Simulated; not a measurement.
A run for the program: R-B97M-V/def2-TZVPPD on H2S (SMILES S). Files ending in .json are basis or fitting sets from the Basis Set Exchange.

Input:
```yaml
crystal:
  periodic: [false, false, false]
  atoms:
    - {symbol: S, position_ang: [0.45933343, -0.12802745, -0.02943254]}
    - {symbol: H, position_ang: [0.27056481, 0.59534090, 1.08954442]}
    - {symbol: H, position_ang: [-0.85836715, -0.21638356, -0.26958854]}
basis:
  gaussian:
    orbitals: def2-TZVPPD.json
hamiltonian:
  xc: {name: B97M-V}
scf: {lower_state_search: off}
```

Output:

```
WARN dft: RAYON_NUM_THREADS=1 ignored (pool sized by the plan → 1); use --threads N
Functional definition: B97M-V
these checks for a lower state are left out or cut short: stability, starts, cluster_reference, orbital_swaps, neighbouring_geometries, increment
integrals: 0.02 GiB planned
436 factors; their error is unknown
mean field: 0.19 GiB planned
mean field evaluation 1: about -10865.0220 eV, gradient 1.4e1 eV
mean field evaluation 2: about -10865.1421 eV, gradient 1.4e1 eV
mean field evaluation 4: about -10865.5944 eV, gradient 7.2e-1 eV
mean field evaluation 8: about -10865.5889 eV, gradient 2.2e-3 eV
mean field evaluation 16: about -10865.5889 eV, gradient 5.1e-7 eV
mean field -10865.58892061 eV, -399.3030278716 hartree, gradient 5.4e-7 eV, S^2 0.000000; 0 other end points of the search recorded, 0 dependent functions left out
reference -10865.58899187 eV, -399.3030304906 hartree; 9, 9 occupied and 76, 76 virtual orbitals, 436 factors
Total energy: -10865.58899187 eV, -399.3030304906 hartree
Checks for a lower state left out: stability, starts, cluster_reference, orbital_swaps, neighbouring_geometries, increment
```

The run converged.

Cost: about 1.2 core-seconds (a rough figure).
